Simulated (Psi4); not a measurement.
# HF/def2-TZVPD (density fitting with cc-pvtz-jkfit, sweep point 4) run of [HSO3]− (SMILES O=[SH](=O)[O-])

Aim: the vertical ionisation energy of [HSO3]− at HF/def2-TZVPD (density fitting with cc-pvtz-jkfit, sweep point 4), from 2 runs. 

The results are computed with Psi4 1.11.

6 further runs of the same task are left out: 4 that didn't finish, 2 set aside as unsound or not needed.

## (1) Starting point

The species is [HSO3]− (5 atoms), meant as a singlet with charge -1. As SMILES, `O=[SH](=O)[O-]`. The coordinates come from a GFN2-xTB relaxation.

Bond lengths: O1–S2 1.457 Å, S2–O3 1.457 Å, S2–O4 1.456 Å, S2–H5 1.447 Å. Angles: O1–S2–O3 115.1°, O1–S2–O4 115.2°, O3–S2–O4 115.2°, O1–S2–H5 102.9°, O3–S2–H5 102.9°, O4–S2–H5 102.9°.

## (2) The energy at HF/def2-TZVPD (density fitting with cc-pvtz-jkfit, sweep point 4)

ho3s.dat

```
memory 1600 mb

molecule mol {
  -1 1
  O     -0.58976463    -0.48679345     2.69098890
  S     -0.11393159    -0.13624925     0.00243775
  O      1.32086187    -2.15360748    -1.20186582
  O     -2.25021028     0.81014449    -1.45110179
  H      1.63302573     1.96650570    -0.04045904
  units au
  symmetry c1
}

set basis def2-TZVPD
set reference rhf
set puream true
set scf_type df
set df_basis_scf cc-pvtz-jkfit

energy('scf')
```

The run is started by

```sh
$ psi4 ho3s.dat ho3s.out -n 1
```

ho3s.out:

```text
[...]
  Running in c1 symmetry.
[...]
  Nuclear repulsion =  192.274096758542356
[...]
  Multiplicity = 1
[...]
  Nalpha       = 21
  Nbeta        = 21
[...]
    Number of basis functions: 175
[...]
   @DF-RHF iter   1:  -622.60098383980392    3.43807e-02   4.57765e-03 ADIIS/DIIS
[...]
   @DF-RHF iter   8:  -622.84239473392415   -8.43181e-08   3.67300e-07 DIIS
[...]
    Orbital Energies [Eh]
    ---------------------
    Doubly Occupied:
       1A    -91.975297     2A    -20.339558     3A    -20.339415
       4A    -20.339389     5A     -8.940196     6A     -6.626289
       7A     -6.626081     8A     -6.626077     9A     -1.270996
      10A     -1.126761    11A     -1.126360    12A     -0.637872
      13A     -0.508254    14A     -0.456360    15A     -0.456297
      16A     -0.331399    17A     -0.331330    18A     -0.289357
      19A     -0.289115    20A     -0.253883    21A     -0.240186
[...]
  @DF-RHF Final Energy:  -622.84239473392415
   => Energetics <=
    Nuclear Repulsion Energy =            192.2740967585423562
    One-Electron Energy =               -1251.9721740357563249
    Two-Electron Energy =                 436.8556825432897881
    Total Energy =                       -622.8423947339242659
[...]
 Multipole Moments:
 ------------------------------------------------------------------------------------
     Multipole            Electronic (a.u.)      Nuclear  (a.u.)        Total (a.u.)
 ------------------------------------------------------------------------------------
 L = 1.  Multiply by 2.5417464519 to convert [e a0] to [Debye]
 Dipole X            :         -0.5336222            0.9727971            0.4391749
 Dipole Y            :         -0.6388417            1.1713635            0.5325218
 Dipole Z            :          0.0118451           -0.0240666           -0.0122215
 Magnitude           :                                                    0.6903647
[...]
```

Run time: 2.4 s. Hardware: 1 thread of Intel Xeon Platinum 8488C (Sapphire Rapids), shared host; peak memory 0.29 GiB.

## (3) Doublet neutral HSO3, same level

input.dat

```
memory 1600 mb

molecule system {
  0 2
  O     -0.58976463    -0.48679345     2.69098890
  S     -0.11393159    -0.13624925     0.00243775
  O      1.32086187    -2.15360748    -1.20186582
  O     -2.25021028     0.81014449    -1.45110179
  H      1.63302573     1.96650570    -0.04045904
  units au
  symmetry c1
}

set {
  basis        def2-TZVPD
  reference    uhf
  puream       true
  scf_type     df
  df_basis_scf cc-pvtz-jkfit
  maxiter      150
}

E = energy("hf")
```

The run is started by

```sh
$ psi4 input.dat output.dat -n 1
```

output.dat:

```text
[...]
  Running in c1 symmetry.
[...]
  Nuclear repulsion =  192.274096758542356
[...]
  Multiplicity = 2
[...]
  Nalpha       = 21
  Nbeta        = 20
[...]
    Number of basis functions: 175
[...]
   @DF-UHF iter   1:  -622.38309256910873    2.52272e-01   4.35123e-03 ADIIS/DIIS
[...]
   @DF-UHF iter  13:  -622.63398809864566    5.61638e-07   5.21065e-07 DIIS
[...]
   @S^2 Observed:                8.130651185E-01
[...]
    Orbital Energies [Eh]
    ---------------------
    Alpha Occupied:
       1A    -92.243879     2A    -20.637958     3A    -20.637534
       4A    -20.637485     5A     -9.213705     6A     -6.899735
       7A     -6.898302     8A     -6.898294     9A     -1.560043
      10A     -1.421829    11A     -1.421258    12A     -0.947005
      13A     -0.800220    14A     -0.736046    15A     -0.735906
      16A     -0.621769    17A     -0.621591    18A     -0.589548
      19A     -0.580550    20A     -0.580243    21A     -0.524291
    Alpha Virtual:
      22A      0.029864    23A      0.060868    24A      0.060873
      25A      0.068279    26A      0.120550    27A      0.131875
[...]
  @DF-UHF Final Energy:  -622.63398809864566
   => Energetics <=
    Nuclear Repulsion Energy =            192.2740967585423562
    One-Electron Energy =               -1240.5585445931462800
    Two-Electron Energy =                 425.6504597359583499
    Total Energy =                       -622.6339880986456592
  UHF NO Occupations:
  HONO-2 :   19  A 1.9900104
  HONO-1 :   20  A 1.9891593
[...]
 Multipole Moments:
 ------------------------------------------------------------------------------------
     Multipole            Electronic (a.u.)      Nuclear  (a.u.)        Total (a.u.)
 ------------------------------------------------------------------------------------
 L = 1.  Multiply by 2.5417464519 to convert [e a0] to [Debye]
 Dipole X            :         -0.2507279            0.9727971            0.7220692
 Dipole Y            :         -0.2971400            1.1713635            0.8742235
 Dipole Z            :          0.0046042           -0.0240666           -0.0194624
 Magnitude           :                                                    1.1340324
[...]
```

It took 3.3 s on 1 thread of Intel Xeon Platinum 8488C (Sapphire Rapids), shared host; peak memory 0.29 GiB.

## (4) Summary of results

Level: HF/def2-TZVPD (density fitting with cc-pvtz-jkfit, sweep point 4).

```
                                                              quantity          value
                                         singlet [HSO3]−: total energy  -622.84239 Eh
                                          singlet [HSO3]−: HOMO energy       -6.54 eV
                                          singlet [HSO3]−: LUMO energy        4.74 eV
singlet [HSO3]−: HOMO–LUMO gap (to an unbound level, set by the basis)       11.28 eV
                                    doublet neutral HSO3: total energy  -622.63399 Eh
                                   doublet neutral HSO3: dipole moment         2.88 D
              doublet neutral HSO3: HOMO energy (highest over α and β)      -13.16 eV
               doublet neutral HSO3: LUMO energy (lowest over α and β)       -4.47 eV
                                            doublet neutral HSO3: ⟨S²⟩          0.813
                   vertical detachment energy (to the doublet neutral)       5.671 eV
```

In words: Removing an electron at fixed nuclei costs 5.67 eV (131 kcal/mol). −ε(HOMO) before ionisation, 6.54 eV, is 0.86 eV above this ionisation energy.
